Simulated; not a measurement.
`CC(C)(C)N` → `[CH2]` (triplet) + `CC(C)N` at 298.15 K and 1 bar (formal loss of a carbene).

Computed with an electronic-structure code on PBE0-D4/def2-TZVP structures; ΔE is electronic, products minus reactants. CBS: MP2 limit from def2 TZ/QZ plus the TZ coupled-cluster correction, frozen cores. This one scheme is used for every species. Triplets are unrestricted, without spin–orbit coupling. One conformer a species, not always the lowest.

```json
{"species": "`CC(C)(C)N`", "CCSD(T)/CBS energy (Eh)": "-213.54812", "H − E (kJ/mol)": "410.4", "S (J/(mol·K))": "323.7"}
{"species": "`[CH2]` (triplet)", "CCSD(T)/CBS energy (Eh)": "-39.09499", "H − E (kJ/mol)": "55.4", "S (J/(mol·K))": "195.3"}
{"species": "`CC(C)N`", "CCSD(T)/CBS energy (Eh)": "-174.28253", "H − E (kJ/mol)": "334.6", "S (J/(mol·K))": "299.1"}
```

H − E and S are ideal-gas, rigid-rotor, harmonic terms from PBE0-D4/def2-TZVP, for one conformer and one mirror image of each species, with the whole ground term of open shells counted as degenerate. 1 Eh = 2625.50 kJ/mol, R = 8.31446 J/(mol·K).

Task: By hand: ΔE, ΔH, ΔS and ΔG.

Result: ΔE = (-39.09499) + (-174.28253) − (-213.54812) = 0.17060 Eh = 447.9 kJ/mol. Δ(H − E) = 55.4 + 334.6 − 410.4 = -20.4, so ΔH = 427.5 kJ/mol. ΔS = 195.3 + 299.1 − 323.7 = 170.7 J/(mol·K). ΔG = 427.5 − 298.15 × (170.7)/1000 = 376.6 kJ/mol.

Task: By hand: the equilibrium constant, and the temperature at which ΔG would vanish if ΔH and ΔS stayed fixed.

Result: log₁₀ K = −ΔG/(RT ln 10) = -66.0. ΔG = 0 at ΔH/ΔS = 2504 K, far beyond where these terms or the molecules hold.

The number of gas molecules changes by +1, which sets the sign of ΔS. A doubt of 5 kJ/mol in ΔE shifts log₁₀ K by 0.9 here. Other conformers and mirror images would add mixing entropy, several J/(mol·K) or more a flexible species. A triplet takes part, so the spin changes. These are equilibria of isolated gas molecules and say nothing of rates. Largest T1 diagnostic: 0.011 (customary marks: 0.02 for closed shells, 0.045 for open ones).

Wall times of runs on species here (3 to 16 atoms): PBE0-D4/def2-TZVP relaxation (3 runs), 2.4 to 34 s each; PBE0-D4/def2-TZVP vibrational analysis (3 runs), 1.9 s to 5.1 min each. They ran on 2 to 4 threads of AMD EPYC 7R13 or Arm Neoverse V2 (where recorded). Some hosts were shared, so the times are rough. The program was a development build.
